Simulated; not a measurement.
**[NO2]− (nitrite): levels of theory compared**

Wanted: a comparison of 6 runs (BHLYP/STO-3G, UPBE/STO-3G, r2SCAN/STO-3G, RPA@PBE/STO-3G, CCSDT(Q)/STO-3G, CCSDT/STO-3G) of [NO2]− (nitrite). 

Program for the calculation: unnamed code.

## 1. The structure to begin with

The species is [NO2]− (3 atoms), meant as a singlet with charge -1. As SMILES, `O=N[O-]`. The O3–N2 distance was set to 1.868 Å, away from the relaxed value.

Bond lengths: O1–N2 1.245 Å. A long bond or contact: N2–O3 1.868 Å.

## 2. The energy at BHLYP/STO-3G (run 1)

Input file job.yaml:

```yaml
crystal:
  periodic: [false, false, false]
  atoms:
    - symbol: O
      position_ang: [0.810008, 1.243579, 0.583419]
    - symbol: "N"
      position_ang: [0.812918, 0.005529, 0.447789]
    - symbol: O
      position_ang: [-0.648590, -0.747260, -0.439610]
basis:
  gaussian:
    orbitals: STO-3G
hamiltonian:
  xc: {name: BHLYP}
total_charge: -1
accuracy: high
```

Started as:

```sh
$ dft run job.yaml --threads 1 --pin off --max-ram 3480MiB --events-out events.jsonl --progress --plain --runs-dir runs
```

Output:

```text
Warning: RAYON_NUM_THREADS=1 ignored (pool sized by the plan → 1); use --threads N
Functional definition: BHLYP
  name "BHLYP"
  parameter a = 0.5
  exchange = (1 - a)*b88_x + a*exact_x
  correlation = lyp_c
250 factors; integrals over basis functions are off by at most 4.0e-8 eV
mean field evaluation 1: about -5479.6554 eV, gradient 4.6e1 eV
mean field evaluation 2: about -5248.6410 eV, gradient 1.2e2 eV
mean field evaluation 4: about -5478.4952 eV, gradient 5.0e1 eV
mean field evaluation 8: about -5494.8728 eV, gradient 2.8e-1 eV
mean field -5494.87322938 eV, -201.9328666209 hartree, gradient 9.9e-8 eV, S^2 0.000000; 0 other end points of the search recorded, 0 dependent functions left out
reference -5494.87324095 eV, -201.9328670462 hartree; 12, 12 occupied and 3, 3 virtual orbitals, 250 factors
Total energy: -5494.87324095 eV, -201.9328670462 hartree
```

Wall time 0.85 s (1 thread of Arm Neoverse V1, shared host).

## 3. The energy at UPBE/STO-3G (run 2)

Input file run.yaml:

```yaml
crystal:
  periodic: [false, false, false]
  atoms:
    - {symbol: O, position_ang: [0.810008, 1.243579, 0.583419]}
    - {symbol: N, position_ang: [0.812918, 0.005529, 0.447789]}
    - {symbol: O, position_ang: [-0.648590, -0.747260, -0.439610]}
basis:
  gaussian: {orbitals: STO-3G}
total_charge: -1
magnetization: {spin_polarized: true}
hamiltonian: {xc: pbe}
accuracy: high
```

Started as:

```sh
$ dft run run.yaml --threads 1 --pin off --max-ram 3480MiB --events-out events.jsonl --progress --plain --runs-dir runs
```

Output (excerpt; [...] marks lines left out):

```text
Warning: RAYON_NUM_THREADS=1 ignored (pool sized by the plan → 1); use --threads N
Functional definition: PBE
  name "PBE"
[...]
250 factors; integrals over basis functions are off by at most 4.0e-8 eV
[...]
mean field -5493.78153782 eV, -201.8927476959 hartree, gradient 4.7e-8 eV, S^2 0.559739; 15 other end points of the search recorded, 0 dependent functions left out
reference -5493.78153865 eV, -201.8927477265 hartree; 12, 12 occupied and 3, 3 virtual orbitals, 250 factors
Total energy: -5493.78153865 eV, -201.8927477265 hartree
```

Run time: 5.7 s. Hardware: 1 thread of Arm Neoverse V1, shared host; peak memory 0.1 GiB.

Runs 3 to 5 aren't shown in full; the table further down has their settings and results.

## 4. The energy at CCSDT/STO-3G (run 6)

Input file job.yaml:

```yaml
crystal:
  periodic: [false, false, false]
  atoms:
    - {symbol: O, position_ang: [0.810008, 1.243579, 0.583419]}
    - {symbol: "N", position_ang: [0.812918, 0.005529, 0.447789]}
    - {symbol: O, position_ang: [-0.648590, -0.747260, -0.439610]}
basis:
  gaussian: {orbitals: STO-3G}
total_charge: -1
correlation: {method: ccsdt, frozen_orbitals: {"N": 1, O: 1}}
accuracy: high
scf: {omitted_lower_state_checks: [cluster_reference, increment]}
```

Started as:

```sh
$ dft run job.yaml --threads 1 --pin off --max-ram 3480MiB --events-out events.jsonl --progress --plain --runs-dir runs
```

Output:

```text
Warning: RAYON_NUM_THREADS=1 ignored (pool sized by the plan → 1); use --threads N
[... 15 lines left out ...]
3 core orbitals not correlated: weight in the atoms' cores, before any rotation towards them, 1.000 or more for the frozen orbitals, at most 0.000 for the correlated occupied ones
[... 137 lines left out ...]
Total energy: -5474.99468252 eV, -201.2023434980 hartree
Checks for a lower state left out: cluster_reference, increment
```

Run time: 0.93 s. Hardware: 1 thread of Arm Neoverse V1, shared host.

## 5. The series

```csv
run,level,frozen core orbitals,energy (Eh),wall time
1,BHLYP/STO-3G,–,-201.932867,0.85 s
2,UPBE/STO-3G,–,-201.892748,5.7 s
3,r2SCAN/STO-3G,–,-202.015738,4.5 s
4,RPA@PBE/STO-3G,3,-201.375938,3.3 s
5,CCSDT(Q)/STO-3G,3,-201.204794,1.1 s
6,CCSDT/STO-3G,3,-201.202343,0.93 s
```

## 6. Outcome

| quantity | value |
| --- | --- |
| run 6: total energy | -201.20234 Eh |
| run 6: correlation energy (3 core orbitals frozen) | -153.7 mEh |
| run 6: T1 diagnostic | 0.072 |

What this shows: Totals of different functionals can't be ranked against each other. In runs 5, 6 the T1 diagnostic is large, so a single reference may not serve. Spin contamination of the reference: run 2 ⟨S²⟩ = 0.56. All runs together took 16 s, the longest 5.7 s.
